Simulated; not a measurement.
Chalcopyrite ZnSnAs₂, treated with r²SCAN (PAW).

Settings: plane-wave cutoff 560 eV, 8×8×8 k mesh, Fermi–Dirac smearing 0.01 eV, scalar-relativistic PAW data made under PBE.

Energies at three volumes about the minimum:

| V (Å³/atom) | E − E_lowest (meV/atom) |
|---|---|
| 24.779 | 2.10 |
| 25.284 | 0.00 |
| 25.790 | 1.84 |

**Question.** Fit a parabola by hand: where is the minimum, and what is the bulk modulus?

**Answer.** Slopes: (0.00 − 2.10)/(25.284 − 24.779) = -4.158 and (1.84 − 0.00)/(25.790 − 25.284) = 3.636 meV/Å³. Curvature E″ = 2 × (3.636 − (-4.158))/(25.790 − 24.779) = 15.418 meV/Å⁶. From the middle of the first interval, the slope vanishes at V0 = 25.0315 − (-4.158)/15.418 = 25.301 Å³/atom. B = V0 E″ = 25.301 × 15.418 meV/Å³ × 0.1602 GPa per meV/Å³ = 62.5 GPa. The full Birch–Murnaghan fit to all volumes gives V0 = 25.291 Å³/atom and B0 = 62.2 GPa.

Shape and atoms are relaxed at each volume.

Note: the bulk modulus comes from volumes at which shape and atoms were relaxed.
